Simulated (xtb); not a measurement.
# GFN2-xTB run of C2HF2S− (SMILES FC(F)=C[S-])

Aim: the vertical singlet–triplet gap of C2HF2S− at GFN2-xTB, from 2 runs. 

The results are computed with xtb 6.7.1.

4 further runs of the same task are left out: 4 set aside as unsound or not needed.

**1. The molecule**

The species is C2HF2S− (6 atoms), meant as a singlet with charge -1. As SMILES, `FC(F)=C[S-]`. Geometry: relaxed at GFN2-xTB.

Bond lengths: F1–C2 1.379 Å, C2–F3 1.355 Å, C2–C4 1.333 Å, C4–S5 1.698 Å, C4–H6 1.088 Å. Angles: F1–C2–F3 107.5°, F1–C2–C4 123.0°, F3–C2–C4 129.5°, C2–C4–S5 128.1°, C2–C4–H6 114.6°, S5–C4–H6 117.3°.

**2. Energy and gradient at GFN2-xTB**

Input file struc.tmol:

```
$coord
      0.659004191441     -0.213633538389      3.408196654808  f
      0.100779094226     -0.792796801064      0.930104301280  c
     -0.206736038034     -3.329735226113      0.782989122477  f
     -0.072962325672      0.948529130995     -0.881254880958  c
     -0.743626127301      0.510792971486     -3.988701623031  s
      0.263560102602      2.876843463085     -0.251333574575  h
$end
```

Command:

```console
xtb struc.tmol --chrg -1 --gfn2 --grad > struc.out 2> xtb.err
```

The log of the run:

```text
* xtb version 6.7.1
[...]
          :  # basis functions                  27          :
[...]
          :  # electrons                        30          :
[...]
          :  Hamiltonian                  GFN2-xTB          :
[...]
          :  net charge                         -1          :
          :  unpaired electrons                  0          :
[...]
   *** convergence criteria satisfied after 12 iterations ***
[...]
         ::                     SUMMARY                     ::
         :::::::::::::::::::::::::::::::::::::::::::::::::::::
         :: total energy             -17.707867159155 Eh    ::
         :: gradient norm              0.000643666435 Eh/a0 ::
         :: HOMO-LUMO gap              2.977711148812 eV    ::
         ::.................................................::
         :: SCC energy               -17.807064478401 Eh    ::
         :: -> isotropic ES            0.135914654474 Eh    ::
         :: -> anisotropic ES         -0.000243998719 Eh    ::
         :: -> anisotropic XC         -0.003665094948 Eh    ::
         :: -> dispersion             -0.003550592535 Eh    ::
         :: repulsion energy           0.099197319246 Eh    ::
         :: add. restraining           0.000000000000 Eh    ::
         :: total charge              -1.000000000000 e     ::
         :::::::::::::::::::::::::::::::::::::::::::::::::::::
[...]
        15        2.0000           -0.1451234              -3.9490 (HOMO)
        16                         -0.0356946              -0.9713 (LUMO)
[...]
     #   Z          covCN         q      C6AA      α(0)
     1   9 f        0.785    -0.293    12.239     4.132
     2   6 c        2.594     0.228    23.243     7.883
     3   9 f        0.785    -0.251    11.774     4.053
     4   6 c        2.882     0.021    27.543     8.604
     5  16 s        1.022    -0.698   171.533    22.151
     6   1 h        0.925    -0.006     3.170     2.784
[...]
     #   Z sym  total        # sym  WBO       # sym  WBO       # sym  WBO
 ---------------------------------------------------------------------------
     1   9 f    1.008 --     2 c    0.884
     2   6 c    3.692 --     4 c    1.660     3 f    0.928     1 f    0.884
                             5 s    0.210
     3   9 f    1.059 --     2 c    0.928
     4   6 c    3.976 --     2 c    1.660     5 s    1.243     6 h    0.959
     5  16 s    1.519 --     4 c    1.243     2 c    0.210
     6   1 h    1.000 --     4 c    0.959
 ---------------------------------------------------------------------------
[...]
molecular dipole:
                 x           y           z       tot (Debye)
 q only:        0.398       0.362       1.786
   full:        0.502       0.431       2.267       6.003
molecular quadrupole (traceless):
[...]
          | TOTAL ENERGY              -17.707867159155 Eh   |
          | GRADIENT NORM               0.000643666435 Eh/α |
          | HOMO-LUMO GAP               2.977711148812 eV   |
           -------------------------------------------------
[...]
```

Standard error:

```text
normal termination of xtb
```

Wall time 0.029 s (1 thread of Intel Xeon Platinum 8488C (Sapphire Rapids), shared host).

**3. The triplet at the same level**

Input file xcontrol:

```
$chrg -1
$spin 2
$end
```

Input file input.xyz:

```xyz
6
start
F      0.34873000    -0.11305000     1.80354000
C      0.05333000    -0.41953000     0.49219000
F     -0.10940000    -1.76202000     0.41434000
C     -0.03861000     0.50194000    -0.46634000
S     -0.39351000     0.27030000    -2.11073000
H      0.13947000     1.52236000    -0.13300000
```

Command:

```console
xtb input.xyz --grad --input xcontrol | tee out.txt
```

The log of the run (excerpt; [...] marks lines left out):

```text
* xtb version 6.7.1
[...]
          :  # basis functions                  27          :
[...]
          :  # electrons                        30          :
[...]
          :  Hamiltonian                  GFN2-xTB          :
[...]
          :  net charge                         -1          :
          :  unpaired electrons                  2          :
[...]
   *** convergence criteria satisfied after 15 iterations ***
[...]
         ::                     SUMMARY                     ::
         :::::::::::::::::::::::::::::::::::::::::::::::::::::
         :: total energy             -17.568425173670 Eh    ::
         :: gradient norm              0.180443174223 Eh/a0 ::
         :: HOMO-LUMO gap              1.281067986411 eV    ::
         ::.................................................::
         :: SCC energy               -17.667622492919 Eh    ::
         :: -> isotropic ES            0.128459604163 Eh    ::
         :: -> anisotropic ES         -0.004098272146 Eh    ::
         :: -> anisotropic XC         -0.005378310711 Eh    ::
         :: -> dispersion             -0.003639642290 Eh    ::
         :: repulsion energy           0.099197319249 Eh    ::
         :: add. restraining           0.000000000000 Eh    ::
         :: total charge              -1.000000000000 e     ::
         :::::::::::::::::::::::::::::::::::::::::::::::::::::
[...]
        16        1.0000           -0.0087719              -0.2387 (HOMO)
        17                          0.0383065               1.0424 (LUMO)
[...]
molecular dipole:
                 x           y           z       tot (Debye)
 q only:        0.265       0.332       1.141
   full:        0.367       0.404       1.613       4.328
molecular quadrupole (traceless):
[...]
          | TOTAL ENERGY              -17.568425173670 Eh   |
          | GRADIENT NORM               0.180443174223 Eh/α |
          | HOMO-LUMO GAP               1.281067986411 eV   |
           -------------------------------------------------
[...]
```

Standard error:

```text
normal termination of xtb
```

Wall time 0.029 s (1 thread of Intel Xeon Platinum 8488C (Sapphire Rapids), shared host).

**4. Results**

At GFN2-xTB:

```
                                        quantity         value
                           singlet: total energy  -17.70787 Eh
                            singlet: HOMO energy      -3.95 eV
                            singlet: LUMO energy      -0.97 eV
                          singlet: HOMO–LUMO gap       2.98 eV
                      singlet: dispersion energy  -9.32 kJ/mol
               singlet: largest force on an atom    0.023 eV/Å
         singlet: mean polarisability (D4 model)    49.6 bohr³
                           triplet: total energy  -17.56843 Eh
            triplet: HOMO energy (partly filled)      -0.24 eV
                            triplet: LUMO energy       1.04 eV
                      triplet: dispersion energy  -9.56 kJ/mol
               triplet: largest force on an atom    6.759 eV/Å
         triplet: mean polarisability (D4 model)    49.8 bohr³
vertical energy of the triplet above the singlet      3.794 eV
```

What this shows: The method runs without spin polarisation, so open shells lack the exchange term that lowers high spin: such gaps come out too high and can have the wrong sign. At this shape the triplet lies 3.79 eV (88 kcal/mol) above the singlet. For an anion a state so high probably lies above electron detachment. Mulliken charges (singlet) run from -0.70 on S5 to +0.23 on C2. Mulliken charges (triplet) run from -0.53 on S5 to +0.20 on C2.
